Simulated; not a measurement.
A run for the program: R-PBE/def2-TZVPP on CH2 (SMILES [CH2]), 2S+1 = 1, a spin state set in the input, which need not be the lowest.

Input:
```yaml
crystal:
  periodic: [false, false, false]
  atoms:
    - {symbol: C, position_ang: [-0.00073440, 0.17502668, 0.00000000]}
    - {symbol: H, position_ang: [-0.86001445, -0.52869783, 0.00000000]}
    - {symbol: H, position_ang: [0.86442082, -0.52146225, 0.00000000]}
basis:
  gaussian:
    orbitals: def2-TZVPP
hamiltonian:
  xc: {name: PBE}
```

The log:

```
Functional definition: PBE
[...]
integrals: 0.00 GiB planned
298 factors; their error is unknown
mean field: 0.08 GiB planned
mean field evaluation 1: about -1061.4834 eV, gradient 2.6e1 eV
mean field evaluation 2: about -1060.3026 eV, gradient 3.2e1 eV
mean field evaluation 4: about -1063.4265 eV, gradient 3.3e-1 eV
mean field evaluation 8: about -1063.4156 eV, gradient 5.2e-3 eV
mean field evaluation 16: about -1063.4156 eV, gradient 1.2e-5 eV
mean field -1063.41555383 eV, -39.0798007942 hartree, gradient 1.2e-5 eV, S^2 0.000000; 0 other end points of the search recorded, 0 dependent functions left out
reference -1063.41558148 eV, -39.0798018103 hartree; 4, 4 occupied and 55, 55 virtual orbitals, 298 factors
Total energy: -1063.41558148 eV, -39.0798018103 hartree
```

Self-consistency was reached.

Cost: around 0.5 core-seconds (rough).
